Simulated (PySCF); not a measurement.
# 1,2-propanediol (C₃H₈O₂): NMR shifts, electronic excitations and K edges in gas and solvents, part 2 of 2

PySCF 2.14.0. Atoms count from 0.

**6. Ultraviolet spectrum: CAM-B3LYP/def2-SVPD in methanol**

Job settings and geometry (Å):

```
{"job": {"kind": "uv", "xc": "CAM-B3LYP", "basis": "def2-SVPD", "solvent": "methanol", "nstates": 6, "ntriplets": 0}, "charge": 0, "multiplicity": 1}
C     -0.875121     0.925303    -0.527309
C     -0.227599    -0.432963    -0.331573
O     -0.773422    -1.107501     0.787709
C      1.259977    -0.329101    -0.024767
O      1.475209     0.344405     1.180243
H     -1.967681     0.832680    -0.641922
H     -0.488199     1.420990    -1.430395
H     -0.659502     1.567512     0.338982
H     -0.353971    -1.041796    -1.250313
H     -1.731175    -1.021406     0.763611
H      1.683778    -1.353421    -0.005321
H      1.772444     0.225984    -0.826378
H      0.872716    -0.074200     1.810407
```

With the program's defaults for keys left out, this is: TDDFT CAM-B3LYP/def2-SVPD, vertical, IEF-PCM methanol (non-equilibrium linear response), core orbitals frozen in the response.

What it wrote:

```text
coarse grid: 10392 points
cycle   1  E = -269.1173641376  dE =  5.579e-01  |g| = 7.707e-01  |ddm| = 4.503e+00
cycle   2  E = -269.0693559282  dE =  4.801e-02  |g| = 9.540e-01  |ddm| = 1.517e+00
cycle   3  E = -269.2295226068  dE = -1.602e-01  |g| = 5.054e-02  |ddm| = 7.649e-01
cycle   4  E = -269.2299955721  dE = -4.730e-04  |g| = 1.831e-02  |ddm| = 9.307e-02
cycle   5  E = -269.2300730678  dE = -7.750e-05  |g| = 5.634e-03  |ddm| = 3.138e-02
cycle   6  E = -269.2300806324  dE = -7.565e-06  |g| = 1.048e-03  |ddm| = 9.849e-03
final grid: 99016 points
cycle   7  E = -269.2899183719  dE = -3.370e-05  |g| = 3.096e-03  |ddm| = 6.136e-02
cycle   8  E = -269.2899187321  dE = -3.601e-07  |g| = 3.050e-03  |ddm| = 9.436e-03
cycle   9  E = -269.2899206903  dE = -1.958e-06  |g| = 3.877e-04  |ddm| = 3.270e-03
cycle  10  E = -269.2899207124  dE = -2.202e-08  |g| = 2.048e-04  |ddm| = 5.958e-04
cycle  11  E = -269.2899207215  dE = -9.130e-09  |g| = 1.374e-05  |ddm| = 2.657e-04
cycle  12  E = -269.2899207216  dE = -8.811e-11  |g| = 6.058e-06  |ddm| = 4.212e-05
converged SCF energy = -269.2899207216

Static polarisability (au): isotropic 62.936, principal 61.519 63.256 64.034

Singlet excitations
state   eV       nm        f      main configurations
  1   7.4268    166.9   0.00599   H->L 0.71, H-1->L 0.08
  2   7.4938    165.4   0.01262   H-1->L 0.75, H-1->L+2 0.09
  3   8.3906    147.8   0.05466   H->L+1 0.85
  4   8.6597    143.2   0.07938   H-1->L+1 0.87
  5   8.6740    142.9   0.00890   H->L+2 0.56, H-2->L 0.19, H->L 0.09
  6   8.8094    140.7   0.03196   H->L+3 0.63, H->L+5 0.09, H->L+4 0.09
```

It took 9 s on 1 thread, shared host.

Key values: HOMO -9.39 eV, LUMO 1.26 eV; lowest singlet 7.43 eV.

**7. TDDFT and polarisability: CAM-B3LYP/def2-SVPD in tetrahydrofuran**

Settings changed since step 6:

```diff
@@ -1,2 +1,2 @@
-{"job": {"kind": "uv", "xc": "CAM-B3LYP", "basis": "def2-SVPD", "solvent": "methanol", "nstates": 6, "ntriplets": 0}, "charge": 0, "multiplicity": 1}
+{"job": {"kind": "uv", "xc": "CAM-B3LYP", "basis": "def2-SVPD", "solvent": "tetrahydrofuran", "nstates": 6, "ntriplets": 0}, "charge": 0, "multiplicity": 1}
 C     -0.875121     0.925303    -0.527309
```

With the program's defaults for keys left out, this is: TDDFT CAM-B3LYP/def2-SVPD, vertical, IEF-PCM tetrahydrofuran (non-equilibrium linear response), core orbitals frozen in the response.

What it wrote:

```text
coarse grid: 10392 points
cycle   1  E = -269.1145260118  dE =  5.606e-01  |g| = 7.732e-01  |ddm| = 4.503e+00
cycle   2  E = -269.0653581006  dE =  4.917e-02  |g| = 9.597e-01  |ddm| = 1.520e+00
cycle   3  E = -269.2276552975  dE = -1.623e-01  |g| = 5.111e-02  |ddm| = 7.685e-01
cycle   4  E = -269.2281382499  dE = -4.830e-04  |g| = 1.842e-02  |ddm| = 9.400e-02
cycle   5  E = -269.2282167446  dE = -7.849e-05  |g| = 5.697e-03  |ddm| = 3.168e-02
cycle   6  E = -269.2282244655  dE = -7.721e-06  |g| = 1.044e-03  |ddm| = 9.926e-03
final grid: 99016 points
cycle   7  E = -269.2880736930  dE = -3.371e-05  |g| = 3.099e-03  |ddm| = 6.133e-02
cycle   8  E = -269.2880740444  dE = -3.514e-07  |g| = 3.057e-03  |ddm| = 9.439e-03
cycle   9  E = -269.2880760188  dE = -1.974e-06  |g| = 3.871e-04  |ddm| = 3.279e-03
cycle  10  E = -269.2880760406  dE = -2.174e-08  |g| = 2.062e-04  |ddm| = 5.958e-04
cycle  11  E = -269.2880760498  dE = -9.204e-09  |g| = 1.420e-05  |ddm| = 2.634e-04
cycle  12  E = -269.2880760499  dE = -8.856e-11  |g| = 6.171e-06  |ddm| = 4.221e-05
converged SCF energy = -269.2880760499

Static polarisability (au): isotropic 60.117, principal 58.498 60.473 61.380

Singlet excitations
state   eV       nm        f      main configurations
  1   7.4080    167.4   0.00674   H->L 0.60, H-1->L 0.18
  2   7.4611    166.2   0.01132   H-1->L 0.66, H->L 0.15
  3   8.3397    148.7   0.05437   H->L+1 0.86
  4   8.6335    143.6   0.02482   H->L+2 0.36, H-1->L+1 0.23, H-2->L 0.16
  5   8.6476    143.4   0.06798   H-1->L+1 0.64, H->L+2 0.17
  6   8.7933    141.0   0.03977   H->L+3 0.62, H->L+2 0.11, H->L+5 0.10
```

Wall time 9.7 s (1 thread, shared host).

This run: HOMO -9.36 eV, LUMO 1.23 eV; lowest singlet 7.41 eV.

**8. K-edge absorption: BHandHLYP/aug-pcX-1+pcseg-1**

Settings changed since step 7:

```diff
@@ -1,2 +1,2 @@
-{"job": {"kind": "uv", "xc": "CAM-B3LYP", "basis": "def2-SVPD", "solvent": "tetrahydrofuran", "nstates": 6, "ntriplets": 0}, "charge": 0, "multiplicity": 1}
+{"job": {"kind": "xas", "xc": "BHandHLYP", "basis": {"default": "aug-pcX-1", "H": "pcseg-1"}}, "charge": 0, "multiplicity": 1}
 C     -0.875121     0.925303    -0.527309
```

Method: core-valence-separated TDA BHandHLYP/aug-pcX-1 H:pcseg-1, K edges, non-relativistic, gas phase.

What it wrote:

```text
coarse grid: 10392 points
cycle   1  E = -269.2465097268  dE =  5.721e-01  |g| = 7.545e-01  |ddm| = 3.590e+00
cycle   2  E = -269.2292219547  dE =  1.729e-02  |g| = 8.549e-01  |ddm| = 1.295e+00
cycle   3  E = -269.3501288708  dE = -1.209e-01  |g| = 5.389e-02  |ddm| = 6.798e-01
cycle   4  E = -269.3506367805  dE = -5.079e-04  |g| = 1.883e-02  |ddm| = 6.569e-02
cycle   5  E = -269.3507149514  dE = -7.817e-05  |g| = 5.537e-03  |ddm| = 2.155e-02
cycle   6  E = -269.3507219033  dE = -6.952e-06  |g| = 8.792e-04  |ddm| = 5.404e-03
final grid: 99016 points
cycle   7  E = -269.3894866467  dE = -7.649e-05  |g| = 3.137e-03  |ddm| = 3.789e-02
cycle   8  E = -269.3894871978  dE = -5.511e-07  |g| = 2.310e-03  |ddm| = 5.711e-03
cycle   9  E = -269.3894883778  dE = -1.180e-06  |g| = 4.029e-04  |ddm| = 2.348e-03
cycle  10  E = -269.3894884046  dE = -2.683e-08  |g| = 1.834e-04  |ddm| = 4.695e-04
cycle  11  E = -269.3894884104  dE = -5.795e-09  |g| = 2.032e-05  |ddm| = 1.473e-04
cycle  12  E = -269.3894884105  dE = -1.206e-10  |g| = 7.247e-06  |ddm| = 3.805e-05
converged SCF energy = -269.3894884105

C K edge
   eV          f      from atoms
  285.209   0.01253   C0
  285.968   0.02838   C0
  286.261   0.01603   C0
  286.690   0.02148   C3
  286.712   0.00780   C0
  286.784   0.02951   C1
  287.241   0.01095   C0
  287.310   0.01272   C3
  287.410   0.02910   C3
  287.466   0.00772   C0
  287.475   0.02629   C1
  287.557   0.00375   C0
  287.825   0.00278   C0
  288.039   0.00300   C3
  288.133   0.00148   C0
  288.221   0.01400   C1

O K edge
   eV          f      from atoms
  532.252   0.02077   O2
  532.614   0.01392   O4
  534.085   0.00303   O4
  534.230   0.01258   O4
  534.390   0.00994   O4
  534.452   0.01191   O2
  534.527   0.00531   O2
  534.660   0.01892   O4
  534.764   0.02757   O2
  534.965   0.00985   O2
  535.126   0.00318   O4
  535.180   0.00075   O4
```

It took 6.6 s on 1 thread, shared host.

**9. Side by side: NMR shifts**

Shifts (ppm) of some atoms, chosen among heavy atoms and hydrogens apart, with basis size and wall time:

```tsv
run	C1	C3	C0	H12	H9	O2	O4	functions	time
PBE0/pcSseg-1 in methanol	69.9	67.2	21.5	1.83	0.94	57.5	6.1	125	5.6 s
PBE0/pcSseg-1 in tetrahydrofuran	69.7	67.0	21.6	1.76	0.78	57.8	5.9	125	4.7 s
```

The continuum's effect on the ground state:

```tsv
solvent	ε	polarisation energy (Eh)	μ (D)
tetrahydrofuran	7.43	-0.0095	3.08
methanol	32.61	-0.0116	3.19
```

**10. Run by run: electronic excitations**

Excitations and ground-state properties, with basis size and wall time:

```tsv
run	lowest singlet (eV)	brightest (eV)	f	gap (eV)	α (Å³)	μ (D)	functions	time
CAM-B3LYP/def2-SVPD	7.23	8.60	0.074	10.24	7.17	2.66	170	10 s
CAM-B3LYP/def2-SVPD in methanol	7.43	8.66	0.079	10.65	9.33	3.42	170	9 s
CAM-B3LYP/def2-SVPD in tetrahydrofuran	7.41	8.65	0.068	10.60	8.91	3.28	170	9.7 s
```

The continuum's effect on the ground state:

```tsv
solvent	ε	polarisation energy (Eh)	μ (D)
tetrahydrofuran	7.43	-0.0101	3.28
methanol	32.61	-0.0125	3.42
```

**11. What came out**

What follows sums up all 2 parts.

```
                                                                        quantity                                                  value
                                                                     point group                                                     C1
                                            rotational constants (main isotopes)                                   6.75, 4.27, 3.46 GHz
                                13C shifts against TMS (PBE0/pcSseg-1, methanol)                                   69.9, 67.2, 21.5 ppm
1H shifts against TMS (PBE0/pcSseg-1, methanol, means over atoms taken as alike)                 3.90, 3.78, 3.27, 1.83, 1.26, 0.94 ppm
                                17O shifts against H2O (PBE0/pcSseg-1, methanol)                                          57.5, 6.1 ppm
                                            lowest singlet (CAM-B3LYP/def2-SVPD)                            7.23 eV (171 nm), f = 0.008
                                        brightest single state of those computed                            state 5, 8.60 eV, f = 0.074
                                                                        C K edge  first line 285.21 eV, strongest 286.78 eV (f = 0.030)
                                                                        O K edge  first line 532.25 eV, strongest 534.76 eV (f = 0.028)
                                                        range of the shift of O2                                       57.5 to 57.8 ppm
                                                     range of the lowest singlet                                        7.23 to 7.43 eV
```

The optimisation took 7 steps and gained 0.030 eV; among the close pairs (by a distance rule), C0–H6 changed most, from 1.086 to 1.100 Å. The most deshielded carbon is C1 (sp3 CH bonded to O), at 69.9 ppm: deshielded by the electronegative neighbour. At PBE0/pcSseg-1: The widest tensor belongs to O2: span 105 ppm, with a paramagnetic part of -107 ppm. The first singlet state (HOMO−1→LUMO 0.79, HOMO→LUMO 0.08) lies at 7.23 eV and is weak; of the 6 states computed, the strongest absorption comes from state 5 at 8.60 eV. The dipole moment, 2.66 D, compares with 3.63 D measured (one conformer here). At the C edge the strongest single line lifts a 1s electron of C1 into several orbitals, led by LUMO (weight 0.62), 1.6 eV above the first line. At the O edge the strongest single line lifts a 1s electron of O2 into several orbitals, led by LUMO+8 (weight 0.22), 2.5 eV above the first line. Absolute edge energies from this method are off by several eV; spacings are better. Across the 2 runs the shift of O2 moves most, between 57.5 (PBE0/pcSseg-1 in methanol) and 57.8 ppm (PBE0/pcSseg-1 in tetrahydrofuran). The continuum holds electrostatics alone: no hydrogen bonds to the solvent, and the gas-phase geometry is kept. The lowest singlet runs from 7.23 eV (CAM-B3LYP/def2-SVPD) to 7.43 eV (CAM-B3LYP/def2-SVPD in methanol), while the orbital gap spans 10.24 to 10.65 eV. The lowest state need not be the same one in every run.
